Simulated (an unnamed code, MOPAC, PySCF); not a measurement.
Noncovalent pair: HCl (SMILES Cl) (first 2 atoms) with H2S (SMILES S); geometry from B3LYP-D3(BJ)/def2-TZVP, rigid monomers moved along the line of their centres of mass till H2···S3 is 2.75 Å.
(charge 0, multiplicity 1):
```tsv
atom	x (Å)	y (Å)	z (Å)
Cl	-0.2347	0.3158	-0.7019
H	-0.5117	0.4862	0.5567
S	-0.9661	0.6388	3.2604
H	0.3279	0.4043	3.5346
H	-1.2806	-0.6657	3.3234
```

Counterpoise-corrected where a basis set is named; no monomer relaxation.

The state that PM6 reach isn't checked.

The values were computed with the unnamed code with Gaussian orbitals; MOPAC for PM6 (differences of heats of formation); PySCF for the dispersion terms.

Problem. One of these levels gives -3.10 kcal/mol for the interaction energy. Name it.
A) PBE-D3(BJ)/def2-TZVPPD
B) PM6
C) PBE0/def2-TZVPPD

Solution. C, PBE0/def2-TZVPPD. The others give -1.59 (PM6), -4.01 (PBE-D3(BJ)/def2-TZVPPD)
